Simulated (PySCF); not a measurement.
# HNCO (isocyanic acid): SVWN5/def2-TZVPP

Aim: the energy change on altering one bond length of HNCO (isocyanic acid) at SVWN5/def2-TZVPP, from 2 runs. 

Program for the calculation: PySCF 2.14.0.

1 further run of the same task is left out (set aside as unsound or not needed).

### Step 1. Starting point

HNCO: 4 atoms, total charge 0, spin state singlet. As SMILES, `N=C=O`. The shape is that of a PBE0-D4/def2-TZVP optimisation.

Bond lengths: N1–C2 1.208 Å, C2–O3 1.161 Å, N1–H4 1.004 Å. Angles: N1–C2–O3 173.0°, C2–N1–H4 125.4°.

### Step 2. A single-point energy at SVWN5/def2-TZVPP

The input, input.xyz:

```xyz
4
CHNO
N      0.505000    -0.390800    -0.422600
C     -0.462300     0.160800     0.046400
O     -1.461800     0.645200     0.383400
H      1.419000    -0.415200    -0.007200
```

The input, calc.py:

```python
# N=C=O
from pyscf import gto, dft

molecule = gto.Mole()
molecule.atom = 'input.xyz'
molecule.max_memory = 1860
molecule.basis = 'def2-tzvpp'
molecule.charge = 0
molecule.verbose = 3
molecule.build()

myscf = dft.RKS(molecule, xc='svwn')
myscf.grids.level = 5
myscf.conv_tol = 1e-10
myscf.kernel()
if not myscf.converged:
    myscf = myscf.newton().run(myscf.mo_coeff, myscf.mo_occ)

etot = myscf.e_tot
print(f'total energy: {etot:.8f} hartree')
```

The run is started by

```sh
$ OMP_NUM_THREADS=1 python calc.py
```

Log:

```text
converged SCF energy = -167.442290575701
total energy: -167.44229058 hartree
```

Wall time 6.6 s (1 thread of Intel Xeon at 2.70GHz, shared host); peak memory 0.37 GiB.

### Step 3. The distorted shape at the same level

The input, run.py:

```python
from pyscf import gto, dft

mol = gto.Mole()
mol.atom = '''
N     -0.591815    -0.361520    -0.921087
C     -1.559115     0.190080    -0.452087
O     -2.558615     0.674480    -0.115087
H      1.419000    -0.415200    -0.007200
'''
mol.basis = 'def2-tzvpp'
mol.verbose = 3
mol.max_memory = 1860
mol.build()

ks = dft.RKS(mol, xc='svwn')
ks.conv_tol = 1e-10
ks.grids.level = 5
ks.kernel()
if not ks.converged:
    ks = ks.newton().run(ks.mo_coeff, ks.mo_occ)

e_tot = ks.e_tot
print(f'total energy: {e_tot:.8f} hartree')
```

The run is started by

```sh
$ OMP_NUM_THREADS=1 python run.py
```

Log:

```text
converged SCF energy = -167.257514448274
total energy: -167.25751445 hartree
```

It took 9.9 s on 1 thread of Intel Xeon at 2.70GHz, shared host; peak memory 0.37 GiB.

### Step 4. Outcome

Level: SVWN5/def2-TZVPP.

| quantity | value |
| --- | --- |
| first shape: total energy | -167.44229 Eh |
| first shape: dipole moment | 2.12 D |
| first shape: HOMO energy | -7.59 eV |
| first shape: LUMO energy | -1.10 eV |
| first shape: HOMO–LUMO gap | 6.49 eV |
| distorted shape: total energy | -167.25751 Eh |
| distorted shape: dipole moment | 2.62 D |
| distorted shape: HOMO energy | -7.22 eV |
| distorted shape: LUMO energy | -6.60 eV |
| distorted shape: HOMO–LUMO gap | 0.62 eV |
| energy change with the N1–H4 bond stretched from 1.004 to 2.209 Å | 5.028 eV |

What this shows: One bond (distorted shape) is far stretched, which a spin-restricted single reference describes badly; a broken-symmetry solution may lie lower. With the N1–H4 bond stretched from 1.004 to 2.209 Å the energy rises by 5.03 eV (485 kJ/mol). The first shape isn't relaxed at this level, so the change isn't measured from a minimum. A restricted reference can't describe the breaking bond well at this length. Mulliken charges (distorted shape) run from -0.23 on N1 to +0.23 on H4; they depend strongly on the basis.
